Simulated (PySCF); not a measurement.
F2, triplet, at the geometry of the source list (a higher spin typed on purpose: for a closed-shell molecule this is an excited state). Base run: B3LYP/def2-SVP in PySCF.

Geometry (Å):
```xyz
2

F      0.7010     0.0000     0.0000
F     -0.7010     0.0000     0.0000
```
Charge 0, spin multiplicity 3.
Orbitals are unrestricted.
All else is at PySCF's defaults.
Base energy -199.22788 Eh.

Each row names what was changed in the base input (with any setting that the change needs).

| change | ΔE vs base (µEh) | SCF cycles | <S^2> | outcome |
|---|---|---|---|---|
| base | 0.0 | 7 | 2.005 | converged |
| diis_space = 2 | 0.0 | 10 | 2.005 | converged |
| init_guess = mod_huckel | 0.0 | 7 | 2.005 | converged |
| init_guess = huckel | 0.0 | 7 | 2.005 | converged |
| diis_space = 12 | 0.0 | 7 | 2.005 | converged |
| level_shift = 0.3 (with mf.max_cycle = 100) | 0.0 | 8 | 2.005 | converged |
| conv_tol = 1e-11 | 0.0 | 8 | 2.005 | converged |
| diis = off; damp = 0.3 (with mf.diis_start_cycle = 200; with mf.max_cycle = 150) | 0.0 | 12 | 2.005 | converged |
| conv_tol_grad = 1e-3 | 0.0 | 7 | 2.005 | converged |
| damp = 0.5; diis_start_cycle = 5 | 0.0 | 9 | 2.005 | converged |
| diis = off (with mf.max_cycle = 100) | - | 100 | - | not converged |
| level_shift = 0.5 (with mf.max_cycle = 100) | 0.0 | 10 | 2.005 | converged |
| solver = newton | 0.0 | - | 2.005 | converged |

Open shells are given as the SCF converged; they aren't shown to be the lowest states, and a large step between rows can be another state.
